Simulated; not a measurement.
One start relaxed at several levels (unnamed code in def2-TZVP; correlated levels with the program's default frozen cores; r2SCANh unrestricted, CAM-B3LYP unrestricted, MP2 restricted, CCSD(T) restricted): chlorine, multiplicity 1.

```xyz
2

Cl     1.0162    -0.0006    -0.0078
Cl    -1.0162     0.0006     0.0078
```
Charge 0, spin multiplicity 1.

MP2 started from a stationary point reached with r2SCANh/def2-TZVP; CCSD(T) started from a stationary point reached with r2SCANh/def2-TZVP. Bonds are judged by distance (1.2 times the sum of covalent radii, 1.32 for bridging hydrogen, 1.5 where pieces are held stiffly; atoms across a flat four-ring of two O, N, S or halogen bridges, and doubly bridged s-block atoms, are not joined).

```json
[
 {"level": "r2SCANh", "first stationary point": "minimum", "lowering from it (kcal/mol)": "0.0", "final structure": "same bonds", "point group": "D∞h", "Cl–Cl bonds (Å)": "1.988", "lowest mode (cm⁻¹)": "563", "rough cost (core-s, shared machine)": "20"},
 {"level": "CAM-B3LYP", "first stationary point": "minimum", "lowering from it (kcal/mol)": "0.0", "final structure": "same bonds", "point group": "D∞h", "Cl–Cl bonds (Å)": "1.994", "lowest mode (cm⁻¹)": "566", "rough cost (core-s, shared machine)": "10"},
 {"level": "MP2", "first stationary point": "minimum", "lowering from it (kcal/mol)": "0.0", "final structure": "same bonds", "point group": "D∞h", "Cl–Cl bonds (Å)": "1.990", "lowest mode (cm⁻¹)": "573", "rough cost (core-s, shared machine)": "10 (from a pre-relaxed start)"},
 {"level": "CCSD(T)", "first stationary point": "minimum", "lowering from it (kcal/mol)": "0.0", "final structure": "same bonds", "point group": "D∞h", "Cl–Cl bonds (Å)": "___", "lowest mode (cm⁻¹)": "___", "rough cost (core-s, shared machine)": "70 (from a pre-relaxed start)"}
]
```

Question: Estimate the withheld CCSD(T) entries.

Answer: 
- CCSD(T), Cl–Cl bonds (Å): 2.011
- CCSD(T), lowest mode (cm⁻¹): 542

No other multiplicity that converged ends lower.
r2SCANh, CAM-B3LYP: At the end point <S²> = 0.00.
